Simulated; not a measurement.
We consider bcc Rb, described by PBE (plane waves, PAW).

A relaxed, unreconstructed slab of the (310) face has 10 atoms, two equal faces of 50.474 Å² each and an energy of -32672.9274 eV. A bulk cell of 10 atoms with the same orientation and in-plane k mesh has -32673.4940 eV. Energies are extrapolated to zero smearing.

Numerical settings: plane-wave cutoff 500 eV, 10×10×1 k mesh (along the axes of the cell as run), Fermi–Dirac smearing 0.1 eV, scalar-relativistic PAW data made under PBE.

Worked out: γ = (E_slab − N E_bulk per atom)/2A = [-32672.9274 − 10 × (-32673.4940/10)]/(2 × 50.474) = 0.0056 eV/Å². With 16.022 J/m² per eV/Å² this is 0.09 J/m², or 0.28 eV per surface cell and face.
